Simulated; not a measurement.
C$_{3}$H$_{2}$S, SMILES `C=C=C=S`, relaxed with RKS PBE0-D4/def2-TZVP in the Gaussian-basis code of the program from a PBE-D4/def2-SVP geometry. The force threshold is 0.005 eV/Å; the program also tests the step.

Total charge 0; spin multiplicity 1.

Start:

```xyz
6

C     1.134   -0.259    0.023
C    -0.165    0.037   -0.004
C    -1.418    0.323   -0.030
S    -2.964    0.676   -0.060
H     1.900    0.423   -0.396
H     1.514   -1.200    0.467
```

```json
{"step": "1", "energy (eV)": "-13970.1601", "largest force (eV/Å)": "0.990", "largest move (Å)": "0.000"}
{"step": "2", "energy (eV)": "-13970.2041", "largest force (eV/Å)": "0.447", "largest move (Å)": "0.034"}
{"step": "3 (rejected)", "energy (eV)": "-13970.0367", "largest force (eV/Å)": "2.014", "largest move (Å)": "0.150"}
{"step": "4", "energy (eV)": "-13970.2103", "largest force (eV/Å)": "0.059", "largest move (Å)": "0.016"}
{"step": "5", "energy (eV)": "-13970.2103", "largest force (eV/Å)": "0.004", "largest move (Å)": "0.001"}
```

End:

```xyz
6

C     1.120   -0.255    0.023
C    -0.160    0.036   -0.003
C    -1.396    0.318   -0.029
S    -2.920    0.665   -0.060
H     1.868    0.418   -0.391
H     1.487   -1.182    0.460
```

It took 13 s on 2 threads of an Arm Neoverse V1 on a shared host, with 0.25 GiB of host memory at the peak.
